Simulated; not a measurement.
Polycrystal shear modulus of zinc-blende CuCl at several levels of theory

No measured value is used here.

```json
[
 {"level (code)": "LDA", "value (GPa)": "(withheld)", "cell (Å³/atom)": "17.65"},
 {"level (code)": "PBE", "value (GPa)": "11.0", "cell (Å³/atom)": "19.94"},
 {"level (code)": "PBEsol", "value (GPa)": "11.0", "cell (Å³/atom)": "18.51"}
]
```

Complete the blanks.


- LDA, value (GPa): 12.4

Each level is taken at its own relaxed cell. The program's density-functional and Hartree–Fock values are scalar-relativistic unless marked +SOC, with PAW data made under PBE.
